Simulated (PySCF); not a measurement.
Unknown compound

The spectra below were simulated for a compound C3H7NO2.

$^{1}$H NMR (400 MHz, computed): δ 4.12 (t, J = 7.4 Hz, 2H), 1.97 (qt, J = 8.2, 7.4 Hz, 2H), 0.95 (t, J = 8.2 Hz, 3H).

$^{13}$C{$^{1}$H} NMR (computed): δ 80.8 (CH2), 24.5 (CH2), 13.0 (CH3).

PySCF 2.14.0 with density-fitted response routines calculation with spin–spin couplings from B3LYP/pcJ-1 (spin–dipole term only in couplings to heteroatoms), B3LYP/pcSseg-2 with gauge-including orbitals and geometry from PBE0-D3(BJ)/def2-SVP; non-relativistic Hamiltonian, isolated molecule, rapidly exchanging positions averaged, a single conformation.

Shifts are taken against calculated references (same method and geometry level): $^{1}$H (σ = 31.39 ppm) and $^{13}$C (σ = 179.19 ppm) against TMS.

Problem. Propose a structure and justify it.

Solution. 
The formula gives 1 degree of unsaturation (no ring in the answer). 3 carbon signals for 3 carbons: no two carbons are equivalent. Carbon types of the structure: 2 × CH2, 1 × CH3, which accounts for all hydrogens. δC 80.8: sp3 CH2 bonded to N; the inductive effect lowers its shielding. δC 24.5: sp3 CH2; a saturated carbon with 2 carbon neighbours and no heteroatom attached. δC 13.0: methyl carbon; a saturated carbon with 1 carbon neighbour and no heteroatom attached. δH 4.12: hydrogen on an sp3 CH2 bonded to N; its carbon carries N, hence the downfield position. δH 1.97: hydrogen on an sp3 CH2. δH 0.95: hydrogen on a methyl carbon; far from electronegative atoms and π systems. The protons at 0.95 and 1.97 share a coupling of 8.2 Hz (vicinal). The protons at 1.97 and 4.12 share a coupling of 7.4 Hz (vicinal).

Structure: SMILES CCC[N+](=O)[O-].

This is the structure that produced the data.

Multiplet labels drop couplings under 1 Hz and merge nearly equal ones. Unscaled 3J(H,H) at this level run about 10 % above measured values. Shifts are as computed. Against solution values, carbons near 30 ppm lie about +3 ppm off and those near 130 ppm about +8 ppm. Of 1211 compounds with measured shifts, 218 miss one by over three times the rms of a fit or turn the order of signals round; such compounds aren't used in these exercises. Across freely rotating sp3–sp3 bonds, 3J(H,H) is taken as (2 J gauche + J anti)/3 from the one conformer, which assumes equal rotamer populations.

Wall time of the runs with 13 atoms in the input: B3LYP/pcJ-1 indirect spin-spin coupling, 21 s; B3LYP/pcSseg-2 NMR shielding, 32 s. They ran on one thread of Intel Xeon 6975P-C. The times give a sense of scale, and aren't a controlled comparison. The hosts were shared, so the times are rough.
